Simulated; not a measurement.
C4H6O2 can be A, `CC(=O)CC=O`, or B, `C/C=C(\O)C=O`.

Isolated molecules relaxed with PBE0-D4/def2-TZVP; ΔE leaves out vibrations. CCSD(T)/CBS adds triple-zeta CCSD(T) − MP2 to the extrapolated MP2 energy (def2 sets, frozen cores). Functionals use def2-TZVPP. B3LYP here is the variant with VWN-RPA as its local correlation; programs differ in this. Each species was taken in one conformer, which may not be the lowest.

(1) Which isomer does CCSD(T)/CBS put lower? Give the gap. (Estimate.)

(2) Give E(B) − E(A) in kcal/mol with B3LYP-D4, PBE0-D4, CCSD/def2-TZVPP, HF/def2-TZVPP, MP2/def2-TZVPP, CCSD(T)/def2-TZVPP, PBE-D4. (An estimate is asked.)

Largest T1 diagnostic: 0.015.

Results:

(1) The calculation gave: A, by 10.4 kcal/mol.

(2) Computed: B3LYP-D4 9.7, PBE0-D4 9.6, CCSD/def2-TZVPP 12.0, HF/def2-TZVPP 15.5, MP2/def2-TZVPP 10.9, CCSD(T)/def2-TZVPP 11.1, PBE-D4 8.7. None reverses the order clearly.

In def2-TZVPP, CCSD(T) changes the Hartree–Fock value by −4.4 kcal/mol (the triples alone add −0.9 kcal/mol) and MP2 changes it by −4.6 kcal/mol. From PBE to PBE0 (25 % exact exchange), in def2-TZVPP and without D4, E(B) − E(A) moves by +0.9 kcal/mol.

Wall-clock times of runs on species here (12 atoms): PBE-D4/def2-TZVPP single point (2 runs), 1.7 to 3 s each; CCSD(T)/def2-TZVPP single point (2 runs), 67 s to 4.8 min each. They ran on 4 threads of Arm Neoverse V1 or Intel Xeon 6975P-C. The hosts were shared with other jobs. The program was a development build.
